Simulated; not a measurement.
Input file:

```yaml
crystal:
  periodic: [false, false, false]
  atoms:
    - {symbol: N, position_ang: [0.000000, 0.000000, 0.000000]}
    - {symbol: S, position_ang: [0.000000, 0.000000, 2.400000]}
basis:
  gaussian: {orbitals: 6-31G}
magnetization: {spin_polarized: false, initial_magnetization: 1}
hamiltonian: {xc: pbe}
correlation: {method: sc_nevpt2, electrons: valence, active_space: {window: {electrons: 3, orbitals: 3}}}
accuracy: high
scf: {lower_state_search: off}
```

```sh
$ dft run in.yaml --threads 1 --pin off --events-out ev --progress --plain --max-ram 2393MiB
```

Question: One thing in this input was set wrong on purpose, beside settings that are merely unusual. What is the gravest fault, and what does the program do?

Answer: Active space on a functional. How the run ends: refused.
```
Error: invalid value for `correlation.active_space`: it starts from restricted Hartree–Fock orbitals; set hamiltonian.xc: hf without magnetization.spin_polarized
```

Timing: the calculation behind this (2 atoms in its input) lasted 0.03 s of wall time on one thread of AMD EPYC 9R45. The host was shared with other jobs. The program was a development build.
